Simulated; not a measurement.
Input file:

```yaml
crystal:
  periodic: [false, false, false]
  atoms:
    - {symbol: Li, position_ang: [0.000000, 0.000000, 0.000000]}
    - {symbol: Be, position_ang: [0.000000, 0.000000, 2.294000]}
basis:
  gaussian: {orbitals: pcseg-2}
total_charge: -1
correlation: {active_space: {ras: {orbitals: [4, 0, 26], electrons: 5, max_holes: 2, max_particles: 2}, fixed_orbitals: true}}
scf: {lower_state_search: light}
```

```sh
$ dft run in.yaml --threads 1 --pin off --events-out ev --progress --plain --max-ram 2393MiB
```

Q: One thing in this input was set wrong on purpose, beside settings that are merely unusual. What is the gravest fault, and what does the program do?

A: Electron count of the space is wrong. How the run ends: stopped by an error.
```
312 factors; integrals over basis functions are off by at most 1.0e-3 eV
mean field evaluation 1: about -596.7694 eV, gradient 6.4e0 eV
mean field evaluation 2: about -596.7629 eV, gradient 6.5e0 eV
mean field evaluation 4: about -597.8491 eV, gradient 1.2e0 eV
mean field evaluation 8: about -597.8915 eV, gradient 2.1e-2 eV
mean field evaluation 16: about -596.6127 eV, gradient 3.1e0 eV
mean field evaluation 32: about -596.7694 eV, gradient 6.4e0 eV
a density is far from that of the atoms, so the factors are made again for it
320 factors; integrals over basis functions are off by at most 1.0e-3 eV
mean field evaluation 64: about -596.6872 eV, gradient 9.5e-7 eV
mean field -597.89149656 eV, -21.9721072330 hartree, gradient 2.4e-6 eV, S^2 0.000000; 3 other end points of the search recorded, 0 dependent functions left out
reference -597.89149656 eV, -21.9721072330 hartree; 4, 4 occupied and 26, 26 virtual orbitals, 320 factors
Error: 5 electrons in 30 orbitals form no window around the highest filled level of the reference
```

Time and hardware: the calculation behind this (2 atoms in its input) lasted 0.18 s of wall time on one thread of Arm Neoverse V2. The host was shared, so the time is rough. The program was a development build.
